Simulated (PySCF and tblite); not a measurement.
Results of a calculation; reference values are marked as such.
C4H9N, numbered as in [CH2:1]1[CH2:2][CH2:3][NH:4][CH2:5]1.

The ensemble was built from 90 distance-geometry starts (ETKDG and KDG, MMFF94s, GFN2-xTB) and rests on GFN2-xTB geometries. Weights use PBE0-D3(BJ)/def2-TZVP (IEF-PCM, chloroform) energies plus GFN2-xTB zero-point and thermal terms (modes under about 100 cm⁻¹ blended into free rotors). Symmetry numbers and mirror images are counted. Conformers within 2.5 kcal/mol (GFN2-xTB free energy) were kept, 5 at most. GIAO shieldings: KT3/pcSseg-1 (IEF-PCM, chloroform). Shifts are against TMS (¹H), TMS (¹³C) at the same level. Programs: PySCF with density fitting and tblite.

(1) What shifts does this protocol give at 298.15 K under fast conformational exchange?

(2) How do the conformers differ?

H on N, O and S are left out: they exchange, and hydrogen bonds move them by several ppm. Shifts are unscaled: against experiment ¹³C can be off by 15 ppm or more and ¹H by 0.8 ppm.

Answers

(1) ¹H: 3.02 (H3/H5, 4H), 1.67 (H1/H2, 4H) ppm. ¹³C: 52.6 (C3/C5), 27.6 (C1/C2) ppm.

(2) The 5-ring runs over atoms 1–2–3–4–5.
```csv
conformer,shape,weight %
1,"5-ring envelope (ring torsions -26, 44, -43, 25, 0°)",65.1
2,"5-ring envelope (ring torsions 23, -38, 38, -23, 0°)",34.9
```

```
signal     1     2  average
 H1/H2  1.71  1.58     1.67
 H3/H5  3.07  2.93     3.02
 C1/C2  26.9  29.1     27.6
 C3/C5  51.8  53.9     52.6
```

Cost: the calculation behind this (14 atoms in its input) took 57 s (wall time) on one thread of Arm Neoverse V1. The host was shared, so the time is rough.
